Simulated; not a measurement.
# doublet NO2F+ at 5 levels

Wanted: a comparison of 5 runs (UCAM-B3LYP/STO-3G, UPBE/STO-3G, USVWN5/STO-3G, UCCSDT/STO-3G, UCCSD(T)/STO-3G) of doublet NO2F+. 

Program for the calculation: unnamed code.

69 further runs of the same task are left out: 10 that didn't finish, 59 set aside as unsound or not needed.

## 1. The molecule

NO2F+ has 4 atoms, charge +1, and is taken as a doublet. As SMILES of the parent species, `O=[N+]([O-])F`. Geometry: relaxed at PBE0-D4/def2-TZVP. That shape belongs to the parent species and isn't relaxed for this state.

Bond lengths: O1–N2 1.170 Å, N2–O3 1.170 Å, N2–F4 1.442 Å. Angles: O1–N2–O3 135.6°, O1–N2–F4 112.2°, O3–N2–F4 112.2°.

## 2. A single-point energy at UCAM-B3LYP/STO-3G (run 1)

in.yaml reads:

```yaml
basis:
  gaussian:
    orbitals: STO-3G
crystal:
  periodic: [false, false, false]
  atoms:
    - symbol: O
      position_ang: [0.188290, 0.469930, 1.120250]
    - symbol: N
      position_ang: [0.079720, -0.071800, 0.089140]
    - symbol: O
      position_ang: [0.476580, -1.068680, -0.376880]
    - symbol: F
      position_ang: [-0.744590, 0.670550, -0.832510]
total_charge: 1
magnetization:
  spin_polarized: true
  initial_magnetization: 1
hamiltonian:
  xc: {name: CAM-B3LYP}
accuracy: high
```

The run is started by

```
dft run in.yaml --threads 1 --pin off --max-ram 3480MiB --events-out events.jsonl --progress --plain --runs-dir runs
```

The log of the run:

```text
Warning: RAYON_NUM_THREADS=1 ignored (pool sized by the plan → 1); use --threads N
Functional definition: CAM-B3LYP
  name "CAM-B3LYP"
  parameter alpha = 0.19
  parameter beta = 0.46
  parameter omega = 0.33/bohr
  parameter ac = 0.81
  exchange = (1 - alpha - beta)*b88_x + beta*b88_x_sr(omega) + alpha*exact_x + beta*exact_x_lr(omega)
  correlation = (1 - ac)*vwn5_c + ac*lyp_c
368 factors; integrals over basis functions are off by at most 3.7e-8 eV
152 factors; integrals over basis functions are off by at most 7.8e-10 eV
mean field evaluation 1: about -8159.7134 eV, gradient 3.0e1 eV
mean field evaluation 2: about -8139.0566 eV, gradient 7.4e1 eV
mean field evaluation 4: about -8164.9299 eV, gradient 6.1e0 eV
mean field evaluation 8: about -8165.1918 eV, gradient 6.2e-2 eV
mean field evaluation 16: about -8165.1920 eV, gradient 9.8e-4 eV
mean field evaluation 32: about -8165.2981 eV, gradient 1.7e-3 eV
mean field evaluation 64: about -8163.4666 eV, gradient 1.5e1 eV
mean field -8165.29811622 eV, -300.0691711333 hartree, gradient 4.4e-8 eV, S^2 0.780574; 8 other end points of the search recorded, 0 dependent functions left out
reference -8165.29812379 eV, -300.0691714115 hartree; 16, 15 occupied and 4, 5 virtual orbitals, 368 factors
Total energy: -8165.29812379 eV, -300.0691714115 hartree
```

It took 6.9 s on 1 thread of Arm Neoverse V1, shared host; peak memory 0.12 GiB.

## 3. A single-point energy at UPBE/STO-3G (run 2)

job.yaml reads:

```yaml
crystal:
  periodic: [false, false, false]
  atoms:
    - {symbol: O, position_ang: [0.188290, 0.469930, 1.120250]}
    - {symbol: "N", position_ang: [0.079720, -0.071800, 0.089140]}
    - {symbol: O, position_ang: [0.476580, -1.068680, -0.376880]}
    - {symbol: F, position_ang: [-0.744590, 0.670550, -0.832510]}
basis:
  gaussian:
    orbitals: STO-3G
total_charge: 1
magnetization:
  spin_polarized: true
  initial_magnetization: 1
hamiltonian:
  xc: {name: PBE}
accuracy: high
```

The run is started by

```
dft run job.yaml --threads 1 --pin off --max-ram 3480MiB --events-out events.jsonl --progress --plain --runs-dir runs
```

The log of the run:

```text
Warning: RAYON_NUM_THREADS=1 ignored (pool sized by the plan → 1); use --threads N
Functional definition: PBE
  name "PBE"
  parameter kappa = 0.804
  parameter beta = 0.06672455060314922
  exchange = pbe_x(kappa = kappa, mu = beta*pi^2/3)
  correlation = pbe_c(beta = beta)
368 factors; integrals over basis functions are off by at most 3.7e-8 eV
mean field evaluation 1: about -8159.8130 eV, gradient 2.3e1 eV
mean field evaluation 2: about -8120.4174 eV, gradient 9.1e1 eV
mean field evaluation 4: about -8155.3869 eV, gradient 3.3e1 eV
mean field evaluation 8: about -8162.5674 eV, gradient 1.9e-3 eV
mean field evaluation 16: about -8160.0613 eV, gradient 1.2e1 eV
mean field evaluation 32: about -8161.5076 eV, gradient 6.2e0 eV
mean field evaluation 64: about -8161.6305 eV, gradient 6.0e-1 eV
mean field -8162.56741757 eV, -299.9688198088 hartree, gradient 2.2e-8 eV, S^2 0.752450; 8 other end points of the search recorded, 0 dependent functions left out
reference -8162.56741829 eV, -299.9688198353 hartree; 16, 15 occupied and 4, 5 virtual orbitals, 368 factors
Total energy: -8162.56741829 eV, -299.9688198353 hartree
```

Run time: 6.9 s. Hardware: 1 thread of Arm Neoverse V1, shared host; peak memory 0.12 GiB.

Runs 3 to 4 aren't shown in full; the table further down has their settings and results.

## 4. A single-point energy at UCCSD(T)/STO-3G (run 5)

run.yaml reads:

```yaml
crystal:
  periodic: [false, false, false]
  atoms:
    - {symbol: O, position_ang: [0.188290, 0.469930, 1.120250]}
    - {symbol: "N", position_ang: [0.079720, -0.071800, 0.089140]}
    - {symbol: O, position_ang: [0.476580, -1.068680, -0.376880]}
    - {symbol: F, position_ang: [-0.744590, 0.670550, -0.832510]}
basis:
  gaussian: {orbitals: STO-3G}
total_charge: 1
magnetization: {spin_polarized: true, initial_magnetization: 1}
correlation: {method: ccsd_t, frozen_orbitals: {F: 1, "N": 1, O: 1}}
accuracy: high
scf: {omitted_lower_state_checks: [cluster_reference, increment]}
```

The run is started by

```
dft run run.yaml --threads 1 --pin off --max-ram 3480MiB --events-out events.jsonl --progress --plain --runs-dir runs
```

The log of the run:

```text
Warning: RAYON_NUM_THREADS=1 ignored (pool sized by the plan → 1); use --threads N
[... 15 lines left out ...]
4 core orbitals not correlated: weight in the atoms' cores, before any rotation towards them, 1.000 or more for the frozen orbitals, at most 0.000 for the correlated occupied ones
[... 41 lines left out ...]
Total energy: -8140.19423193 eV, -299.1466204015 hartree
Checks for a lower state left out: cluster_reference, increment
```

It took 0.91 s on 1 thread of Arm Neoverse V1, shared host.

## 5. Overview of the runs

```csv
run,level,frozen core orbitals,energy (Eh),⟨S²⟩,wall time
1,UCAM-B3LYP/STO-3G,–,-300.069171,0.781,6.9 s
2,UPBE/STO-3G,–,-299.968820,0.752,6.9 s
3,USVWN5/STO-3G,–,-298.110087,0.751,3.6 s
4,UCCSDT/STO-3G,4,-299.149617,1.014,6.6 s
5,UCCSD(T)/STO-3G,4,-299.146620,1.014,0.91 s
```

## 6. What came out

| quantity | value |
| --- | --- |
| run 5: total energy | -299.14662 Eh |
| run 5: correlation energy (4 core orbitals frozen) | -199.7 mEh |
| run 5: (T) correction | -7.41 mEh |
| run 5: ⟨S²⟩ of the reference determinant | 1.014 |
| run 5: T1 diagnostic | 0.035 |

**Reading.** Totals of different functionals can't be ranked against each other. In runs 1, 2, 3, 4, 5 the basis is minimal, so the values are rough. Spin contamination of the reference: run 4 ⟨S²⟩ = 1.01, run 5 ⟨S²⟩ = 1.01. All runs together took 25 s, the longest 6.9 s.
